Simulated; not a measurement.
**Two structures, one formula**

The two ends of one reaction step of CH$_{4}$FNOS, closed shell (PBE0-D4/def2-TZVP).

A:

```tsv
atom	x (Å)	y (Å)	z (Å)
H1	-1.8867	0.1402	0.4164
S2	-1.1391	1.1530	-0.0685
C3	0.3385	0.1729	-0.1339
N4	1.4076	0.8413	-0.5938
O5	0.4012	-0.9999	0.2021
H6	-0.9285	-1.6426	0.7176
F7	-1.8315	-1.8192	0.9898
H8	1.3563	1.8044	-0.8702
H9	2.2823	0.3499	-0.6595
```

B:

H1  (-2.064, -0.469, 0.642)
S2  (-1.154, 1.142, -0.062)
C3  (0.270, 0.268, -0.146)
N4  (1.410, 0.800, -0.582)
O5  (0.407, -0.993, 0.199)
H6  (-0.457, -1.347, 0.514)
F7  (-2.086, -1.400, 0.926)
H8  (1.427, 1.759, -0.874)
H9  (2.246, 0.241, -0.618)
(Å)

Program: an electronic-structure code. Basis: def2-TZVPP. Cores are frozen in the correlated methods. B3LYP uses VWN-RPA correlation.

Problem. Which structure is lower at CCSD(T), and by how much? (Judge from chemistry; the value comes from the calculation.)

Solution. By the calculation: A, by 1.04 kcal/mol (electronic energy, against the other); a gap this small isn't resolved in one triple-zeta basis. By their contacts, A is a complex of CH₃NOS ([NH2][C]([O])[SH]) + HF and B is a complex of CH₃NOS ([NH2][C]([OH])[S]) + HF.

Problem. Do the other methods give the same order? (Judge from chemistry; the calculation decides.)

Solution. The calculation gives: Not all: SPW92, PBE-D4, r2SCAN-D4, PBE0-D4, r2SCAN0-D4, wB97M-V, PBE-QIDH give the other order.

```json
{"method": "SPW92", "E(B) − E(A) (kcal/mol)": "-3.07"}
{"method": "PBE-D4", "E(B) − E(A) (kcal/mol)": "-0.16"}
{"method": "BLYP-D4", "E(B) − E(A) (kcal/mol)": "1.44"}
{"method": "r2SCAN-D4", "E(B) − E(A) (kcal/mol)": "-0.13"}
{"method": "B97M-V", "E(B) − E(A) (kcal/mol)": "0.65"}
{"method": "PBE0-D4", "E(B) − E(A) (kcal/mol)": "-0.53"}
{"method": "B3LYP-D4", "E(B) − E(A) (kcal/mol)": "0.91"}
{"method": "r2SCAN0-D4", "E(B) − E(A) (kcal/mol)": "-0.56"}
{"method": "BHLYP-D4", "E(B) − E(A) (kcal/mol)": "0.79"}
{"method": "CAM-B3LYP-D4", "E(B) − E(A) (kcal/mol)": "0.76"}
{"method": "wB97X-V", "E(B) − E(A) (kcal/mol)": "0.96"}
{"method": "wB97M-V", "E(B) − E(A) (kcal/mol)": "-0.14"}
{"method": "B2PLYP", "E(B) − E(A) (kcal/mol)": "0.96"}
{"method": "PBE-QIDH", "E(B) − E(A) (kcal/mol)": "-0.27"}
{"method": "RPA on PBE", "E(B) − E(A) (kcal/mol)": "1.59"}
{"method": "HF", "E(B) − E(A) (kcal/mol)": "2.42"}
{"method": "MP2", "E(B) − E(A) (kcal/mol)": "0.53"}
{"method": "CCSD", "E(B) − E(A) (kcal/mol)": "1.34"}
{"method": "CCSD(T)", "E(B) − E(A) (kcal/mol)": "1.04"}
```

T1 diagnostic: at most 0.015.

Labels in which every atom is bracketed show which atoms are joined, not bond orders.

For scale, one of the runs: CCSD(T)/def2-TZVPP, 222 basis functions, launched by `dft run in.yaml --threads 4 --pin off --events-out ev --progress --plain --max-ram 9574MiB`. The run took 2.3 min on 4 CPU threads of an Arm Neoverse V1 (shared host), with 3.7 GiB of host memory at its peak.
